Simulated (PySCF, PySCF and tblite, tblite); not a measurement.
**ethylene glycol (C2H6O2): conformers and averaged spectra**

Which conformers does ethylene glycol (C2H6O2) (`OCCO`) populate, and what do their averaged NMR parameters look like?

Computed with tblite 0.8.0 (tight binding) and PySCF 2.14.0 (DFT, with response routines of our own); each step states its level. Atoms count from 0 throughout.

## Step 1: The starting structure

10 atoms, charge 0, multiplicity 1; geometry from: MMFF94s geometry.

Bonds of the start (Å): C1–C2 1.51, C1–H5 1.10, C1–H6 1.10, C2–H7 1.09, C2–H8 1.10, C2–O3 1.44, O0–C1 1.42, O0–H4 0.98, O3–H9 0.98.

## Step 2: GFN2-xTB relaxation, conformer 1

Job settings and geometry (Å):

```
{"job": {"xc": "GFN2-xTB", "basis": "xTB", "kind": "relax"}, "charge": 0, "multiplicity": 1}
O      1.542200     0.112200    -0.736200
C      0.682800    -0.504900     0.218100
C     -0.762900    -0.242200    -0.114100
O     -0.997100     1.180100    -0.141800
H      1.093500     0.953700    -0.966600
H      0.933500    -0.088300     1.203300
H      0.900000    -1.578900     0.231700
H     -1.443900    -0.696200     0.609900
H     -1.000300    -0.616400    -1.117500
H     -0.939000     1.485600     0.790600
```

On the command line:

```
$ OMP_NUM_THREADS=1 python ens_run.py task.json out
```

One launch serves the whole session.

The program printed:

```text
step      E/eV     max force
  0    -420.41773    1.077
  1    -420.45448    0.281
  2    -420.45877    0.190
  3    -420.46309    0.202
  4    -420.46807    0.204
  5    -420.46971    0.122
  6    -420.47064    0.096
  7    -420.47161    0.113
  8    -420.47262    0.120
  9    -420.47321    0.068
 10    -420.47349    0.043
 11    -420.47369    0.046
 12    -420.47390    0.056
 13    -420.47407    0.037
 14    -420.47407    0.037
 15    -420.47414    0.021
 16    -420.47420    0.022
 17    -420.47425    0.027
 18    -420.47430    0.019
 19    -420.47432    0.016
 20    -420.47436    0.019
 21    -420.47439    0.024
 22    -420.47442    0.019
 23    -420.47444    0.013
 24    -420.47446    0.011
 25    -420.47448    0.016
 26    -420.47449    0.017
 27    -420.47451    0.011
 28    -420.47452    0.010
 29    -420.47453    0.008
 30    -420.47453    0.008
 31    -420.47454    0.005
 32    -420.47454    0.004
 33    -420.47454    0.003
```

Relaxing gained 0.057 eV and moved the atoms by 0.04 Å on average (rms).

**GFN2-xTB relaxation, conformer 2**

Job settings and geometry (Å):

```
{"job": {"xc": "GFN2-xTB", "basis": "xTB", "kind": "relax"}, "charge": 0, "multiplicity": 1}
O      1.253200     0.730200    -0.336000
C      0.555500    -0.373300     0.237700
C     -0.882200    -0.352700    -0.210500
O     -1.491100     0.889800     0.177600
H      2.161000     0.695900    -0.004300
H      0.616300    -0.273900     1.332400
H      1.052800    -1.300200    -0.068700
H     -1.454500    -1.168600     0.228500
H     -0.950700    -0.411200    -1.303600
H     -0.851500     1.568400    -0.075600
```

The program printed:

```text
step      E/eV     max force
  0    -420.38308    1.306
  1    -420.41216    0.253
  2    -420.41789    0.246
  3    -420.42428    0.308
  4    -420.42962    0.253
  5    -420.43196    0.144
  6    -420.43349    0.107
  7    -420.43464    0.118
  8    -420.43538    0.094
  9    -420.43575    0.052
 10    -420.43599    0.052
 11    -420.43621    0.046
 12    -420.43642    0.042
 13    -420.43660    0.043
 14    -420.43673    0.042
 15    -420.43684    0.032
 16    -420.43684    0.032
 17    -420.43688    0.022
 18    -420.43695    0.022
 19    -420.43699    0.020
 20    -420.43703    0.022
 21    -420.43707    0.021
 22    -420.43712    0.031
 23    -420.43719    0.030
 24    -420.43726    0.023
 25    -420.43733    0.028
 26    -420.43741    0.029
 27    -420.43749    0.033
 28    -420.43756    0.022
 29    -420.43761    0.018
 30    -420.43765    0.018
 31    -420.43768    0.021
 32    -420.43773    0.018
 33    -420.43776    0.020
 34    -420.43779    0.016
 35    -420.43781    0.013
 36    -420.43783    0.017
 37    -420.43786    0.020
 38    -420.43789    0.017
 39    -420.43791    0.013
 40    -420.43793    0.013
 41    -420.43794    0.015
 42    -420.43797    0.016
 43    -420.43799    0.016
 44    -420.43801    0.014
 45    -420.43803    0.010
 46    -420.43804    0.012
 47    -420.43806    0.013
 48    -420.43807    0.011
 49    -420.43808    0.009
 50    -420.43809    0.008
 51    -420.43809    0.008
 52    -420.43810    0.006
 53    -420.43810    0.002
```

Gain 0.055 eV; displacement 0.06 Å root mean square.

GFN2-xTB relaxation, conformer 3:

Job settings and geometry (Å):

```
{"job": {"xc": "GFN2-xTB", "basis": "xTB", "kind": "relax"}, "charge": 0, "multiplicity": 1}
O      1.749000    -0.250100     0.414500
C      0.493800    -0.566800    -0.203400
C     -0.490400     0.567400    -0.039100
O     -1.742100     0.254300    -0.660100
H      2.133800     0.477400    -0.090900
H      0.103600    -1.480000     0.275300
H      0.666900    -0.805200    -1.253600
H     -0.103300     1.483600    -0.509800
H     -0.662200     0.804700     1.014800
H     -2.140100    -0.480700    -0.133500
```

The program printed:

```text
step      E/eV     max force
  0    -420.37243    1.111
  1    -420.41446    0.309
  2    -420.42052    0.286
  3    -420.42884    0.283
  4    -420.43618    0.256
  5    -420.43897    0.120
  6    -420.44037    0.104
  7    -420.44161    0.115
  8    -420.44255    0.103
  9    -420.44303    0.045
 10    -420.44329    0.042
 11    -420.44351    0.053
 12    -420.44371    0.054
 13    -420.44384    0.030
 14    -420.44384    0.030
 15    -420.44389    0.027
 16    -420.44402    0.026
 17    -420.44409    0.024
 18    -420.44421    0.029
 19    -420.44435    0.035
 20    -420.44451    0.031
 21    -420.44463    0.026
 22    -420.44471    0.027
 23    -420.44478    0.025
 24    -420.44485    0.024
 25    -420.44492    0.025
 26    -420.44495    0.015
 27    -420.44497    0.015
 28    -420.44498    0.013
 29    -420.44500    0.016
 30    -420.44501    0.012
 31    -420.44502    0.005
 32    -420.44502    0.002
```

The energy fell by 0.073 eV, and the atoms moved 0.05 Å (root mean square).

## Step 3: GFN2-xTB relaxation, conformer 4

Job settings and geometry (Å):

```
{"job": {"xc": "GFN2-xTB", "basis": "xTB", "kind": "relax"}, "charge": 0, "multiplicity": 1}
O      1.795500    -0.247800    -0.392300
C      0.622200    -0.178000     0.417200
C     -0.634900    -0.162300    -0.412500
O     -1.802100    -0.034900     0.391600
H      1.816400     0.563400    -0.921000
H      0.684700     0.705600     1.061400
H      0.623500    -1.048300     1.089400
H     -0.717600    -1.073000    -1.001500
H     -0.620800     0.671300    -1.125400
H     -1.758000     0.808600     0.870600
```

The program printed:

```text
step      E/eV     max force
  0    -420.37159    1.069
  1    -420.39883    0.285
  2    -420.40490    0.251
  3    -420.41257    0.291
  4    -420.41638    0.181
  5    -420.41799    0.104
  6    -420.41892    0.089
  7    -420.41985    0.125
  8    -420.42068    0.098
  9    -420.42124    0.065
 10    -420.42152    0.040
 11    -420.42152    0.040
 12    -420.42159    0.030
 13    -420.42171    0.022
 14    -420.42175    0.023
 15    -420.42185    0.029
 16    -420.42196    0.032
 17    -420.42212    0.042
 18    -420.42228    0.040
 19    -420.42244    0.045
 20    -420.42258    0.042
 21    -420.42270    0.032
 22    -420.42282    0.038
 23    -420.42291    0.027
 24    -420.42297    0.017
 25    -420.42299    0.013
 26    -420.42301    0.014
 27    -420.42303    0.015
 28    -420.42305    0.016
 29    -420.42309    0.018
 30    -420.42312    0.020
 31    -420.42315    0.019
 32    -420.42318    0.020
 33    -420.42323    0.019
 34    -420.42328    0.028
 35    -420.42335    0.032
 36    -420.42342    0.029
 37    -420.42349    0.024
 38    -420.42356    0.023
 39    -420.42361    0.022
 40    -420.42366    0.024
 41    -420.42371    0.023
 42    -420.42374    0.017
 43    -420.42376    0.009
 44    -420.42377    0.005
 45    -420.42377    0.004
 46    -420.42377    0.004
 47    -420.42377    0.005
 48    -420.42378    0.005
 49    -420.42378    0.003
```

Relaxing gained 0.052 eV and moved the atoms by 0.06 Å on average (rms).

GFN2-xTB relaxation, conformer 5:

Job settings and geometry (Å):

```
{"job": {"xc": "GFN2-xTB", "basis": "xTB", "kind": "relax"}, "charge": 0, "multiplicity": 1}
O     -0.950100     0.092000     1.253800
C     -0.688200    -0.548700     0.003900
C      0.738200    -0.216900    -0.439800
O      0.878000     1.210200    -0.545100
H     -1.144700     1.024100     1.042200
H     -1.431200    -0.214400    -0.718000
H     -0.793200    -1.629100     0.149400
H      0.938100    -0.644900    -1.420900
H      1.478800    -0.587400     0.269700
H      0.983300     1.519700     0.382300
```

The program printed:

```text
step      E/eV     max force
  0    -420.34599    0.990
  1    -420.37539    0.312
  2    -420.38094    0.211
  3    -420.39031    0.334
  4    -420.40072    0.391
  5    -420.40637    0.218
  6    -420.40872    0.109
  7    -420.41030    0.102
  8    -420.41155    0.137
  9    -420.41235    0.090
 10    -420.41282    0.064
 11    -420.41313    0.049
 12    -420.41333    0.058
 13    -420.41343    0.036
 14    -420.41343    0.036
 15    -420.41347    0.019
 16    -420.41351    0.012
 17    -420.41352    0.013
 18    -420.41354    0.012
 19    -420.41356    0.012
 20    -420.41357    0.008
 21    -420.41357    0.008
 22    -420.41358    0.008
 23    -420.41359    0.011
 24    -420.41360    0.010
 25    -420.41361    0.010
 26    -420.41363    0.010
 27    -420.41364    0.009
 28    -420.41365    0.008
 29    -420.41365    0.007
 30    -420.41366    0.005
 31    -420.41366    0.004
 32    -420.41366    0.003
```

Gain 0.068 eV; displacement 0.05 Å root mean square.

**GFN2-xTB relaxation, conformer 6**

Job settings and geometry (Å):

```
{"job": {"xc": "GFN2-xTB", "basis": "xTB", "kind": "relax"}, "charge": 0, "multiplicity": 1}
O      1.495300    -0.434700    -0.961300
C      0.624300     0.190000    -0.021400
C     -0.748400    -0.447400    -0.063400
O     -1.648900     0.224700     0.815300
H      2.369500    -0.045700    -0.831900
H      0.567100     1.256700    -0.231100
H      1.058000     0.075200     0.986300
H     -0.698200    -1.495800     0.219200
H     -1.164200    -0.407800    -1.080000
H     -1.845600     1.089500     0.446500
```

The program printed:

```text
step      E/eV     max force
  0    -420.33346    0.979
  1    -420.35499    0.271
  2    -420.35966    0.220
  3    -420.36711    0.288
  4    -420.37181    0.230
  5    -420.37412    0.124
  6    -420.37566    0.105
  7    -420.37723    0.136
  8    -420.37872    0.126
  9    -420.37986    0.115
 10    -420.38068    0.102
 11    -420.38140    0.092
 12    -420.38211    0.097
 13    -420.38265    0.058
 14    -420.38291    0.043
 15    -420.38301    0.022
 16    -420.38301    0.022
 17    -420.38304    0.018
 18    -420.38310    0.019
 19    -420.38311    0.013
 20    -420.38313    0.012
 21    -420.38314    0.010
 22    -420.38315    0.016
 23    -420.38317    0.016
 24    -420.38319    0.014
 25    -420.38321    0.014
 26    -420.38323    0.016
 27    -420.38326    0.020
 28    -420.38328    0.014
 29    -420.38330    0.011
 30    -420.38330    0.010
 31    -420.38331    0.010
 32    -420.38332    0.009
 33    -420.38332    0.007
 34    -420.38333    0.006
 35    -420.38333    0.005
 36    -420.38333    0.005
 37    -420.38333    0.005
 38    -420.38333    0.004
```

Gain 0.050 eV; displacement 0.05 Å root mean square.

## Step 4: DFT optimisation, start 1: PBE0-D3(BJ)/def2-SVP

Job settings and geometry (Å):

```
{"job": {"kind": "geom", "xc": "PBE0", "basis": "def2-SVP", "d3": "d3bj", "grid": 1, "maxiter": 40}, "charge": 0, "multiplicity": 1}
O      1.535947     0.101028    -0.731941
C      0.692415    -0.493002     0.219815
C     -0.780778    -0.228349    -0.103582
O     -1.047889     1.156394    -0.130174
H      1.140927     0.949525    -0.975958
H      0.919337    -0.100027     1.225710
H      0.899087    -1.565011     0.209879
H     -1.424950    -0.745980     0.618706
H     -1.009711    -0.588099    -1.108929
H     -0.915502     1.518176     0.753946
```

The program printed:

```text
step      E/eV     max force
  0     -6253.91854   1.0074
  1     -6253.94595   0.2879
  2     -6253.94666   0.3311
  3     -6253.95100   0.1784
  4     -6253.95130   0.1180
  5     -6253.95177   0.0149
```

It took 13 s on 1 thread of Arm Neoverse V2, shared host; peak memory 0.34 GiB.

Relaxing gained 0.033 eV and moved the atoms by 0.06 Å on average (rms).

## Step 5: DFT optimisation, start 2: PBE0-D3(BJ)/def2-SVP

Job settings and geometry (Å):

```
{"job": {"kind": "geom", "xc": "PBE0", "basis": "def2-SVP", "d3": "d3bj", "grid": 1, "maxiter": 40}, "charge": 0, "multiplicity": 1}
O      1.266627     0.699994    -0.352426
C      0.578245    -0.374885     0.258283
C     -0.571077    -0.766443    -0.671663
O     -1.499395     0.274694    -0.812665
H      2.185072     0.692961    -0.067336
H      0.171777    -0.066707     1.230874
H      1.243657    -1.235902     0.403509
H     -1.112908    -1.618122    -0.255866
H     -0.152388    -1.046212    -1.648711
H     -1.000250     1.064424    -1.056500
```

The program printed:

```text
step      E/eV     max force
  0     -6253.87857   0.8759
  1     -6253.91048   1.0800
  2     -6253.83967   1.5616
  3     -6253.91995   0.1255
  4     -6253.92728   0.3161
  5     -6253.92800   1.2177
  6     -6253.93642   0.1798
  7     -6253.94044   0.1870
  8     -6253.94188   0.9293
  9     -6253.94725   0.0833
 10     -6253.94944   0.0964
 11     -6253.95064   0.5132
 12     -6253.95225   0.0358
 13     -6253.95275   0.0447
 14     -6253.95316   0.0947
 15     -6253.95323   0.0169
```

It took 32 s on 1 thread of Arm Neoverse V2, shared host; peak memory 0.34 GiB.

Gain 0.075 eV; displacement 0.20 Å root mean square.

## Step 6: DFT optimisation, start 3: PBE0-D3(BJ)/def2-SVP

Job settings and geometry (Å):

```
{"job": {"kind": "geom", "xc": "PBE0", "basis": "def2-SVP", "d3": "d3bj", "grid": 1, "maxiter": 40}, "charge": 0, "multiplicity": 1}
O      1.746043    -0.282790     0.389739
C      0.504846    -0.573274    -0.201266
C     -0.502932     0.574102    -0.036588
O     -1.744737     0.283311    -0.626122
H      2.122605     0.494693    -0.037331
H      0.137683    -1.467801     0.310867
H      0.616650    -0.806126    -1.269840
H     -0.136325     1.468239    -0.549793
H     -0.613622     0.807595     1.031981
H     -2.121329    -0.493294    -0.197508
```

The program printed:

```text
step      E/eV     max force
  0     -6253.80016   0.8825
  1     -6253.82235   0.1878
  2     -6253.82305   0.0498
  3     -6253.82330   0.0417
  4     -6253.82334   0.0213
```

Wall time 9.8 s (1 thread of Arm Neoverse V2, shared host); peak memory 0.34 GiB.

Gain 0.023 eV; displacement 0.03 Å root mean square.

## Step 7: DFT optimisation, start 4: PBE0-D3(BJ)/def2-SVP

Job settings and geometry (Å):

```
{"job": {"kind": "geom", "xc": "PBE0", "basis": "def2-SVP", "d3": "d3bj", "grid": 1, "maxiter": 40}, "charge": 0, "multiplicity": 1}
O      1.795512    -0.264809    -0.349664
C      0.633217    -0.147149     0.429080
C     -0.644218    -0.123178    -0.421880
O     -1.809738    -0.064432     0.358723
H      1.829365     0.464067    -0.979761
H      0.672489     0.760654     1.054394
H      0.621938    -1.018593     1.087104
H     -0.716842    -1.044959    -1.002985
H     -0.599863     0.727914    -1.122273
H     -1.772975     0.715140     0.924734
```

The program printed:

```text
step      E/eV     max force
  0     -6253.78861   0.8342
  1     -6253.80977   0.2329
  2     -6253.81026   0.1425
  3     -6253.81089   0.0568
  4     -6253.81105   0.0510
  5     -6253.81106   0.0230
```

It took 12 s on 1 thread of Arm Neoverse V2, shared host; peak memory 0.34 GiB.

Gain 0.022 eV; displacement 0.03 Å root mean square.

## Step 8: DFT optimisation, start 5: PBE0-D3(BJ)/def2-SVP

Job settings and geometry (Å):

```
{"job": {"kind": "geom", "xc": "PBE0", "basis": "def2-SVP", "d3": "d3bj", "grid": 1, "maxiter": 40}, "charge": 0, "multiplicity": 1}
O     -1.017094     0.072655     1.244776
C     -0.690858    -0.539944     0.017732
C      0.738343    -0.199122    -0.435246
O      0.941085     1.191733    -0.543940
H     -1.104748     1.021184     1.094457
H     -1.403212    -0.241554    -0.761456
H     -0.772055    -1.615761     0.181236
H      0.911462    -0.612639    -1.430189
H      1.459501    -0.638149     0.265365
H      0.946459     1.566251     0.344736
```

The program printed:

```text
step      E/eV     max force
  0     -6253.85255   0.8739
  1     -6253.86977   0.6222
  2     -6253.86805   0.5182
  3     -6253.88015   0.0866
  4     -6253.88091   0.1570
  5     -6253.88148   0.0224
```

Wall time 13 s (1 thread of Arm Neoverse V2, shared host); peak memory 0.35 GiB.

Gain 0.029 eV; displacement 0.04 Å root mean square.

## Step 9: DFT optimisation, start 6: PBE0-D3(BJ)/def2-SVP

Job settings and geometry (Å):

```
{"job": {"kind": "geom", "xc": "PBE0", "basis": "def2-SVP", "d3": "d3bj", "grid": 1, "maxiter": 40}, "charge": 0, "multiplicity": 1}
O      1.459217    -0.436853    -0.947451
C      0.632828     0.206457    -0.005567
C     -0.437790    -0.793364     0.442202
O     -1.361079    -0.227174     1.336183
H      2.353733    -0.088531    -0.874013
H      0.145141     1.087267    -0.455300
H      1.208409     0.540182     0.868373
H      0.036586    -1.618934     0.975387
H     -0.935293    -1.196519    -0.449747
H     -1.832148     0.486647     0.891468
```

The program printed:

```text
step      E/eV     max force
  0     -6253.77157   0.8450
  1     -6253.76243   1.8640
  2     -6253.78308   0.5230
  3     -6253.79189   0.2010
  4     -6253.79457   0.2986
  5     -6253.79696   0.6040
  6     -6253.80143   0.1933
  7     -6253.80315   0.2404
  8     -6253.80511   0.2799
  9     -6253.80702   0.1441
 10     -6253.80777   0.0252
```

It took 23 s on 1 thread of Arm Neoverse V2, shared host; peak memory 0.35 GiB.

Gain 0.036 eV; displacement 0.10 Å root mean square.

(Part 1 of 4 ends here.)
